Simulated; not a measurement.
System: Cu, charge 1, singlet.

Total energies in hartree. Open shells are spin-unrestricted; no spin-orbit coupling. The -DK rows use spin-free X2C, correlate 3s3p of the metal (1s2s2p frozen) and give its partners the cc-pVXZ-DK valence sets. Open-shell metal atoms are single determinants of the lowest configuration found, not pure terms.

```csv
species,HF/cc-pwCVTZ-DK,CCSD(T)/cc-pwCVTZ-DK,HF/cc-pwCVQZ-DK,CCSD(T)/cc-pwCVQZ-DK,CCSDT(Q)/cc-pwCVTZ-DK
1: Cu+ (singlet),-1652.91525,-1653.79132,-1652.91950,-1653.85691,-1653.78929
2: Cu++ (doublet),-1652.28542,-1653.05462,-1652.28995,-1653.11257,-1653.05365
```

### Question
Work out the second ionisation energy (Cu++ (doublet) against Cu+ (singlet)) in eV: take Hartree-Fock from cc-pwCVQZ-DK, extrapolate the CCSD(T) correlation energy as X^-3 (X = 3, 4), and add CCSDT(Q) - CCSD(T) in cc-pwCVTZ-DK. 1 hartree = 27.211 eV.

### Answer

Species 1: correlation (64·(-0.93741) - 27·(-0.87607))/37 = -0.98217; step +0.00203; E1 = -1652.91950 + (-0.98217) + (+0.00203) = -1653.89964
Species 2: correlation (64·(-0.82262) - 27·(-0.76920))/37 = -0.86160; step +0.00097; E2 = -1652.28995 + (-0.86160) + (+0.00097) = -1653.15058
-1·E1 +1·E2 = 0.74906 hartree = 20.38 eV. Measured: 20.29 eV (NIST values in pymatgen's periodic table), between the lowest fine-structure levels. The composite differs from it by +0.09 eV; spin-orbit terms and the partners' cores are not in it.
